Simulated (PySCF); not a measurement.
Gas-phase reaction: 3 C₂HF₃ → CH₃F + 5 CF + 3 F

Computed with PySCF (xtb for GFN2) and rigid-rotor harmonic-oscillator thermochemistry at 1 bar. † marks an energy on the PBE0/def2-TZVP geometry and frequencies; other levels use their own. MP2 freezes the core. 6-31G* has spherical d functions here. Open shells (unrestricted): CF (multiplicity 2, electronic degeneracy 4), F (multiplicity 2, electronic degeneracy 6); the rest are closed-shell singlets. GFN2 has no spin-polarisation term. Spin-orbit splitting is ignored; it lowers the true energy and changes the entropy of CF, F. MP2 isn't extrapolated to the basis-set limit; its ΔH°(298 K) is 2780.9 kJ in def2-SVP and 2827.2 kJ in def2-TZVPP. The harmonic model lacks anharmonicity and excited electronic states, which grow with temperature; levels with a mode under 35 cm⁻¹ are left out.

```csv
level,"ΔE electronic, kJ","ΔH°(298 K), kJ","ΔS°(298 K), J/K","ΔG°(800 K), kJ"
GFN2-xTB,3448,3400,881,2693
HF/6-31G*,1933,1864,903,1135
HF/def2-TZVP†,1912,1851,895,1130
M06-2X/def2-TZVP†,2818,2758,895,2037
MP2/def2-TZVPP†,2888,2827,895,2107
PBE0/def2-QZVP†,2827,2767,895,2046
PBE0/def2-SVP†,2922,2861,895,2141
PBE0/def2-TZVP,2828,2768,895,2047
LDA/def2-TZVP†,3482,3422,895,2701
ωB97M-V/def2-TZVP†,2784,2723,895,2002
ωB97X-V/def2-TZVP†,2766,2705,895,1985
```
ΔH° is lowest at HF/def2-TZVP† and highest at LDA/def2-TZVP†. No reference value is set beside these.
